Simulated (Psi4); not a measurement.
# CH2BN− (SMILES [BH2-]C#N): UMP2/cc-pVDZ-F12 (density fitting, density fitting for correlation, sweep point 1)

Aim: the vertical electron affinity of CH2BN− at UMP2/cc-pVDZ-F12 (density fitting, density fitting for correlation, sweep point 1), from 2 runs. 

The calculation is run with Psi4 1.11.

### Step 1. The structure to begin with

CH2BN− has 5 atoms, charge -1, and is taken as a doublet. As SMILES, `[BH2-]C#N`. The shape is that of a GFN2-xTB optimisation.

Bond lengths: B1–C2 1.464 Å, C2–N3 1.188 Å, B1–H4 1.209 Å, B1–H5 1.209 Å. Angles: B1–C2–N3 179.9°, C2–B1–H4 120.8°, C2–B1–H5 120.8°, H4–B1–H5 118.3°.

### Step 2. The energy at UMP2/cc-pVDZ-F12 (density fitting, density fitting for correlation, sweep point 1)

Input file calc.dat:

```
memory 1600 mb

molecule {
  -1 2
  B     -0.479260     0.201310    -0.246440
  C      0.740110    -0.310900     0.381160
  N      1.729380    -0.727540     0.890010
  H     -0.889380    -0.271730    -1.280950
  H     -1.100840     1.108860     0.256220
  symmetry c1
}

set reference uhf
set puream true
set scf_type df
set num_frozen_docc 3
set maxiter 150

result, w = energy('mp2/cc-pVDZ-F12', return_wfn=True)
print_variables()
```

On the command line:

```bash
psi4 -i calc.dat -o calc.out -n 1
```

calc.out:

```text
[...]
  Running in c1 symmetry.
[...]
  Nuclear repulsion =   46.054610857130797
[...]
  Multiplicity = 2
[...]
  Nalpha       = 11
  Nbeta        = 10
[...]
    Number of basis functions: 108
[...]
   @DF-UHF iter   1:  -118.07785162739196   -1.22310e+00   3.74655e-03 DIIS/ADIIS
[...]
   @DF-UHF iter  19:  -118.19435288642339   -4.46221e-12   4.95900e-09 DIIS
[...]
   @S^2 Observed:                8.600287099E-01
[...]
    Orbital Energies [Eh]
    ---------------------
    Alpha Occupied:
       1A    -15.362640     2A    -11.036597     3A     -7.360918
       4A     -1.003423     5A     -0.599409     6A     -0.393857
       7A     -0.330059     8A     -0.309778     9A     -0.307400
      10A     -0.234801    11A     -0.058194
    Alpha Virtual:
      12A      0.156189    13A      0.157371    14A      0.161277
      15A      0.168451    16A      0.229769    17A      0.263340
      18A      0.271176    19A      0.327926    20A      0.331377
      21A      0.335324    22A      0.347527    23A      0.392139
      24A      0.398653    25A      0.418313    26A      0.426395
[...]
  @DF-UHF Final Energy:  -118.19435288642339
   => Energetics <=
    Nuclear Repulsion Energy =             46.0546108571307968
    One-Electron Energy =                -254.7862410595854215
    Two-Electron Energy =                  90.5372773160312363
    Total Energy =                       -118.1943528864233883
  UHF NO Occupations:
  HONO-2 :    9  A 1.9841269
  HONO-1 :   10  A 1.9654665
[...]
 Multipole Moments:
 ------------------------------------------------------------------------------------
     Multipole            Electronic (a.u.)      Nuclear  (a.u.)        Total (a.u.)
 ------------------------------------------------------------------------------------
 L = 1.  Multiply by 2.5417464519 to convert [e a0] to [Debye]
 Dipole X            :          2.3395474           -2.0212242            0.3183232
 Dipole Y            :         -0.9838691            0.8504340           -0.1334351
 Dipole Z            :          1.2045843           -1.0409714            0.1636129
 Magnitude           :                                                    0.3819735
[...]
```

It took 3.3 s on 1 thread of AMD EPYC 7B13 (Zen 3), shared host; peak memory 0.24 GiB.

### Step 3. Singlet [CH2BN]2−

Input file calc.in:

```
memory 1600 mb

molecule {
  -2 1
  B     -0.479260     0.201310    -0.246440
  C      0.740110    -0.310900     0.381160
  N      1.729380    -0.727540     0.890010
  H     -0.889380    -0.271730    -1.280950
  H     -1.100840     1.108860     0.256220
  units angstrom
  symmetry c1
}

set {
  basis cc-pVDZ-F12
  puream true
  scf_type df
  num_frozen_docc 3
}

energy_value, wavefunction = energy('mp2', return_wfn=True)
```

On the command line:

```bash
psi4 -i calc.in -o calc.out -n 1
```

calc.out:

```text
[...]
  Running in c1 symmetry.
[...]
  Nuclear repulsion =   46.054610857130797
[...]
  Multiplicity = 1
[...]
  Nalpha       = 11
  Nbeta        = 11
[...]
    Number of basis functions: 108
[...]
   @DF-RHF iter   1:  -117.65935426959504   -8.04606e-01   5.65027e-03 ADIIS/DIIS
[...]
   @DF-RHF iter  17:  -118.00885893483891   -8.26958e-10   5.21162e-09 DIIS
[...]
    Orbital Energies [Eh]
    ---------------------
    Doubly Occupied:
       1A    -15.294509     2A    -10.987590     3A     -7.316696
       4A     -0.921601     5A     -0.527760     6A     -0.314288
       7A     -0.260035     8A     -0.240295     9A     -0.198270
      10A     -0.153846    11A      0.144385
[...]
  @DF-RHF Final Energy:  -118.00885893483891
   => Energetics <=
    Nuclear Repulsion Energy =             46.0546108571307968
    One-Electron Energy =                -255.9859265837122280
    Two-Electron Energy =                  91.9224567917425190
    Total Energy =                       -118.0088589348389121
[...]
 Multipole Moments:
 ------------------------------------------------------------------------------------
     Multipole            Electronic (a.u.)      Nuclear  (a.u.)        Total (a.u.)
 ------------------------------------------------------------------------------------
 L = 1.  Multiply by 2.5417464519 to convert [e a0] to [Debye]
 Dipole X            :          6.5837502           -2.0212242            4.5625260
 Dipole Y            :         -2.7663200            0.8504340           -1.9158860
 Dipole Z            :          3.3881870           -1.0409714            2.3472156
 Magnitude           :                                                    5.4769228
[...]
```

Run time: 2.9 s. Hardware: 1 thread of AMD EPYC 7B13 (Zen 3), shared host; peak memory 0.25 GiB.

### Step 4. Outcome

Level: UMP2/cc-pVDZ-F12 (density fitting, density fitting for correlation, sweep point 1), 3 core orbitals frozen.

| quantity | value |
| --- | --- |
| doublet CH2BN−: total energy | -118.61132 Eh |
| doublet CH2BN−: HOMO energy (Hartree–Fock orbitals) (highest over α and β) | -1.58 eV |
| doublet CH2BN−: LUMO energy (Hartree–Fock orbitals) (lowest over α and β) | 4.25 eV |
| doublet CH2BN−: correlation energy (3 core orbitals frozen) | -417.0 mEh |
| doublet CH2BN−: ⟨S²⟩ of the reference determinant | 0.860 |
| singlet [CH2BN]2−: total energy | -118.45767 Eh |
| singlet [CH2BN]2−: HOMO energy (Hartree–Fock orbitals) | 3.93 eV |
| singlet [CH2BN]2−: LUMO energy (Hartree–Fock orbitals) | 6.57 eV |
| singlet [CH2BN]2−: HOMO–LUMO gap (to an unbound level, set by the basis) | 2.64 eV |
| singlet [CH2BN]2−: correlation energy (3 core orbitals frozen) | -448.8 mEh |
| vertical electron affinity (to the singlet dianion) | -4.181 eV |

What this shows: The dianion lies 4.18 eV (403 kJ/mol) above the anion: the electron isn't bound at this level, and such a value depends on the basis. ⟨S²⟩ (doublet CH2BN−) is 0.86 where a pure doublet has 0.75: the reference is spin-contaminated. The HOMO (singlet [CH2BN]2−) lies at positive energy, 3.93 eV: the electron is unbound at this level or held by a compact basis; values depend on the basis.
